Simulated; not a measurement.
Breaking the C1–Cl2 bond in CH3Cl (SMILES CCl) (multiplicity 1 held, fragments rigid). Energies count from the point at 1.794 Å.
Geometry at that point (charge 0, multiplicity 1):
| atom | x (Å) | y (Å) | z (Å) |
|---|---|---|---|
| C | -1.1320 | -0.0580 | -0.0264 |
| Cl | 0.6595 | 0.0338 | 0.0154 |
| H | -1.4222 | -0.7002 | -0.8524 |
| H | -1.4752 | -0.4716 | 0.9171 |
| H | -1.5225 | 0.9452 | -0.1677 |

Signs of static correlation in cc-pV(D+d)Z, with CASSCF(6,4), from runs.

```tsv
R (Å)	T1 of restricted CCSD	⟨S²⟩ of UHF	largest double amplitude of restricted CCSD	weight of the CASSCF reference in MRCISD	CASSCF natural occupations
1.436	0.006	0.000	0.026	0.909	2.00 1.99 1.99 0.01
1.615	0.006	0.000	0.039	0.908	2.00 2.00 1.98 0.02
1.794	0.007	0.000	0.048	0.907	2.00 2.00 1.97 0.03
1.974	0.010	0.000	0.079	0.907	2.00 2.00 1.95 0.05
2.153	0.015	0.000	0.124	0.906	2.00 2.00 1.93 0.07
2.422	0.025	(withheld)	0.185	0.906	2.00 2.00 1.86 0.14
2.692	0.040	0.773	0.255	0.906	2.00 2.00 1.76 0.25
3.140	0.075	0.954	0.415	0.907	2.00 2.00 1.50 0.50
3.589	0.116	0.999	0.637	0.907	2.00 2.00 1.27 0.73
4.127	(withheld)	1.011	0.906	0.907	2.00 2.00 1.11 0.89
4.845	0.178	1.014	1.114	0.907	2.00 2.00 1.03 0.97
5.742	0.179	1.014	1.172	0.908	2.00 2.00 1.00 1.00
```

Task: Fill in the missing entries.

Result: 
- 2.422, ⟨S²⟩ of UHF: 0.452
- 4.127, T1 of restricted CCSD: 0.155

Doubts at one or more of the structures used: active orbitals that take no part (SC-NEVPT2 on CASSCF(6,4)/cc-pV(D+d)Z); a restricted determinant that unrestricted orbitals would lower (R-CCSD(T)/cc-pV(D+d)Z); other coupled-cluster roots lie near (R-CCSD(T)/cc-pV(D+d)Z); T1 above 0.05 (R-CCSD(T)/cc-pV(D+d)Z, U-CCSD(T)/cc-pV(D+d)Z); a spin-contaminated determinant (U-CCSD(T)/cc-pV(D+d)Z); the program's own flag: other amplitudes (U-CCSD(T)/cc-pV(D+d)Z).
